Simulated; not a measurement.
C₅H₉N (`C1=CCNCC1`). The species carries charge 0 and has multiplicity 1.

```xyz
15

C    -0.632    0.365   -1.209
C    -0.252    1.373   -0.431
C     0.382    1.158    0.910
N     0.317   -0.211    1.394
C     0.577   -1.167    0.332
C    -0.405   -1.066   -0.830
H    -1.113    0.568   -2.161
H    -0.393    2.399   -0.760
H    -0.088    1.810    1.654
H     1.435    1.471    0.870
H    -0.606   -0.382    1.776
H     1.591   -0.978   -0.037
H     0.577   -2.175    0.755
H    -1.361   -1.540   -0.567
H    -0.028   -1.625   -1.694
```

What are the harmonic wavenumbers in cm⁻¹ at PBE0-D4/def2-TZVP (finite differences of forces, unscaled)? (Estimate.)

The program gave: 166, 286, 402, 485, 529, 652, 754, 801, 867, 906, 931, 980, 1004, 1013, 1059, 1109, 1146, 1195, 1223, 1261, 1329, 1352, 1369, 1394, 1420, 1463, 1468, 1481, 1494, 1735, 3001, 3014, 3038, 3059, 3068, 3094, 3155, 3179, 3536.

Is this a minimum?

Yes, all 39 modes are real.

Give the ideal-gas thermochemistry at 298.15 K and 1 bar (rigid rotor, harmonic oscillator; point group C1, symmetry number 1).

Zero-point energy 355.4 kJ/mol; H(298) − E = 372.0 kJ/mol; entropy 307.2 J/(mol·K), of which translation 164.0, rotation 108.9, vibration 34.3; G(298) − E = 280.4 kJ/mol.

Rotational constants (cm⁻¹)?

0.1654, 0.159, 0.08905.

Wall times of runs on this molecule (15 atoms): PBE0-D4/def2-TZVP relaxation, 9.5 s; PBE0-D4/def2-TZVP vibrational analysis, 99 s. They ran on one NVIDIA H100 GPU, with 2 threads of AMD EPYC 7R13. The hosts and some GPUs were shared, and the program was a development build.
